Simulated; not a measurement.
I need a short molecular-dynamics run of C3H2S, SMILES C=C=C=S. Use the DFT code, driven from Python. Level of theory: BLYP, 6-31G basis, multiplicity 1.

```
atom    x (Å)    y (Å)    z (Å)
   C   0.3515   1.0396   0.2745
   C  -0.0471  -0.1347  -0.0350
   C  -0.3965  -1.2548  -0.3223
   S  -0.7693  -2.9291  -0.7228
   H   0.1175   1.4811   1.2338
   H   0.7859   1.7339  -0.4744
```

Script `c3h2s_md.py`:
```python
'''Molecular dynamics of one C3H2S molecule.'''

import dft
import numpy as np

GEOMETRY = '''
C     0.35150    1.03960    0.27450
C    -0.04710   -0.13470   -0.03500
C    -0.39650   -1.25480   -0.32230
S    -0.76930   -2.92910   -0.72280
H     0.11750    1.48110    1.23380
H     0.78590    1.73390   -0.47440
'''

system = dft.Crystal.molecule()
for line in GEOMETRY.strip().splitlines():
    symbol, *xyz = line.split()
    system = system.atom(symbol, [float(v) for v in xyz])

model = (
    system.calculation()
    .basis(gaussian='6-31G')
    .functional('blyp')
    .md('nvt_langevin', timestep=0.5, steps=30, temperature=800, initial_velocities='maxwell_boltzmann', seed=88, friction=0.02)
)
frames = []
model.session().plan().execute(on_event=lambda e: frames.append(e['data']) if e['event'] == 'md_step' else None)
print('t (fs)   E_pot (eV)      E_kin (eV)   T (K)   d(0-1) (A)')
for f in frames[::2]:
    xyz = np.array(f['positions_ang'])
    print(f'{f["time_fs"]:6.2f} {f["lagrangian_ev"]:14.5f} {f["e_kin_ev"]:10.5f} {f["temperature_k"]:8.1f} {np.linalg.norm(xyz[0] - xyz[1]):9.4f}')
print('mean temperature', round(float(np.mean([f['temperature_k'] for f in frames])), 1), 'K')
```

Output of `python c3h2s_md.py`:
```text
t (fs)   E_pot (eV)      E_kin (eV)   T (K)   d(0-1) (A)
  0.00   -13972.98402    0.51704    666.7    1.2781
  1.00   -13973.05604    0.61324    790.7    1.2894
  2.00   -13973.15094    0.72029    928.7    1.3028
  3.00   -13973.29320    0.74187    956.6    1.3133
  4.00   -13973.41796    0.76985    992.6    1.3205
  5.00   -13973.46328    0.83848   1081.1    1.3249
  6.00   -13973.37154    0.73235    944.3    1.3314
  7.00   -13973.19088    0.51360    662.2    1.3395
  8.00   -13973.00630    0.38132    491.7    1.3480
  9.00   -13972.89425    0.26995    348.1    1.3561
 10.00   -13972.89638    0.27746    357.8    1.3651
 11.00   -13972.94979    0.36340    468.6    1.3784
 12.00   -13972.95281    0.34691    447.3    1.3893
 13.00   -13972.89230    0.24695    318.4    1.3967
 14.00   -13972.88712    0.25012    322.5    1.3971
 15.00   -13973.01314    0.34804    448.8    1.3900
mean temperature 639.6 K
```

Caveats:
- These settings explore the input space; basis and method may be short of convergence.
- The trajectory is only some femtoseconds long, so its temperature is not equilibrated; where the script doesn't relax first, it starts from a rough generated geometry.
- The printed temperature counts all 3N degrees of freedom under Langevin dynamics, so the first row lies under the target.
- Timing: 37 s on 1 thread of Arm Neoverse V2 (shared host), peak memory 0.16 GiB.

(Lines on the test bed's own set-up are left out of the output.)
